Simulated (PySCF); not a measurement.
C$_{3}$H$_{9}$N, charge -1, doublet, at the geometry of the source list (a state made from the parent by changing its charge; the spin is typed, not shown lowest) (in this run its highest filled SCF level lies above zero, so its values depend strongly on the basis, on diffuse functions most of all). Base run: MP2/STO-3G run with PySCF.

PySCF was given this input:
```python
from pyscf import gto, scf, mp

mol = gto.Mole()
mol.atom = '''
    C    -0.357600    1.300200    0.294800
    N    -0.136800   -0.123200    0.438700
    C     1.266800   -0.452700    0.309200
    C    -0.942000   -0.877000   -0.498700
    H    -0.066700    1.678000   -0.698900
    H     0.221400    1.828800    1.050400
    H    -1.413400    1.514700    0.452500
    H     1.673700   -0.200100   -0.683500
    H     1.399100   -1.520300    0.477400
    H     1.831600    0.091100    1.064700
    H    -0.692900   -0.654800   -1.549100
    H    -0.790500   -1.941000   -0.323500
    H    -1.992700   -0.643600   -0.334100
'''
mol.basis = 'sto-3g'
mol.charge = -1
mol.spin = 1
mol.verbose = 4
mol.build()

mf = scf.UHF(mol)
mf.kernel()

pt = mp.MP2(mf, frozen=4)
pt.kernel()
print('E(MP2) = %.10f' % pt.e_tot)
mf.analyze()
```

Variants of this job, named by their change:

| change | basis functions | E (Eh) | MP2 correlation (Eh) | SCF-reference HOMO (eV) |
|---|---|---|---|---|
| base | 29 | -170.83500 | -0.20417 | 13.60 |
| basis = pcseg-0 | 54 | -172.98784 | -0.40694 | 4.91 |
| basis = 3-21G | 54 | -172.47095 | -0.40568 | 6.39 |
| basis = 6-31G | 54 | -173.38489 | -0.41037 | 5.60 |
| basis = def2-SV(P) | 74 | -173.52109 | -0.56734 | 4.43 |
| basis = 6-31G* | 74 | -173.63441 | -0.58218 | 5.67 |
| basis = 6-31+G* | 90 | -173.76354 | -0.57445 | 2.22 |
| basis = pc-1 | 101 | -173.70951 | -0.63892 | 4.15 |
| basis = def2-SVP | 101 | -173.61610 | -0.63684 | 4.41 |
| basis = cc-pVDZ | 101 | -173.75093 | -0.64227 | 4.56 |
| basis = pcseg-1 | 101 | -173.71071 | -0.63816 | 4.05 |
| basis = 6-31G** | 101 | -173.71068 | -0.64376 | 5.65 |
| basis = 6-311G** | 126 | -173.84185 | -0.67542 | 3.93 |

Totals compare only among sets that treat the same electrons; sets with core potentials leave the core out.

Open shells are given as the SCF converged; they aren't shown to be the lowest states, and a large step between rows can be another state.
